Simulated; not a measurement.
Species: trans-1,3-butadiene, C4H6 (charge 0, singlet). SMILES: C(=C)C=C
Coordinates optimised at B3LYP-D3(BJ)/def2-TZVP:
```
C
C 1 1.3340
H 2 1.0816 1 121.71
H 2 1.0839 3 116.96 1 -180.00
H 1 1.0866 2 119.46 3 0.00
C 1 1.4517 5 116.32 2 -180.00
C 6 1.3340 1 124.23 5 0.00
H 7 1.0816 6 121.71 1 -180.00
H 7 1.0839 8 116.96 6 180.00
H 6 1.0866 7 119.46 8 0.00
```

Wanted: vertical triplet-singlet gap, E(triplet) - E(singlet), in eV. Conventions: 6-31G* and kin with 6d, 5d where marked; each state is the SCF solution reached for its charge and spin; spin-orbit terms left out; open shells spin-unrestricted; no dispersion term unless named; non-relativistic. First-principles rows: single points at B3LYP-D3(BJ) geometries. A UHF reference is markedly spin-contaminated in at least one set, which strains HF and MP2. The Hartree-Fock reference of C=CC=C is unstable towards a lower, spin-broken solution. Levels can end on unlike triplets.

| species | coefficient | E at HF/6-31G*, Eh | E at wB97X-V/def2-TZVPD, Eh |
|---|---|---|---|
| charge 0, triplet | +1 | -154.82210 | -155.86787 |
| charge 0, singlet | -1 | -154.91893 | -155.99603 |

 1 Eh = 27.2114 eV.

Q: Compute it at each level from the table.

A: 
- HF/6-31G*: the sum of coefficient times E is 0.09683 Eh, or 2.635 eV. Result: 2.63 eV.
- wB97X-V/def2-TZVPD: the sum of coefficient times E is 0.12816 Eh, or 3.487 eV. Result: 3.49 eV.
